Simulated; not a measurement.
Trial structure: [H3Si]+ (intended: bonds Si1–H2, Si1–H3, Si1–H4), every atom displaced at random, sigma 0.30 A.

```xyz
4

Si    -0.0205    -0.4047    -0.0910
H     -0.6644     1.1906     0.1836
H      1.5788     0.3251    -0.3329
H     -0.8939    -1.1110     0.2403
```
Charge +1, spin multiplicity 1.

Level of theory: frozen-core CCSD(T)/def2-TZVP, restricted as run.

After 5 energy evaluations the energy has fallen by 79.8 kcal/mol and the intended bonds are there. Against the start: Newly counted as bonds: Si1–H2 (1.74 → 1.47 Å), Si1–H3 (1.77 → 1.47 Å). The end point (D3h): minimum.

Final geometry:
Distances (Å): Si1–H2 1.466, Si1–H3 1.466, Si1–H4 1.466; angles (°): H2–Si1–H3 120.0, H2–Si1–H4 120.0, H3–Si1–H4 120.0.

Bonds are judged by distance (1.2 times the sum of covalent radii, 1.32 for bridging hydrogen, 1.5 where pieces are held stiffly; atoms across a flat four-ring of two O, N, S or halogen bridges, and doubly bridged s-block atoms, are not joined).
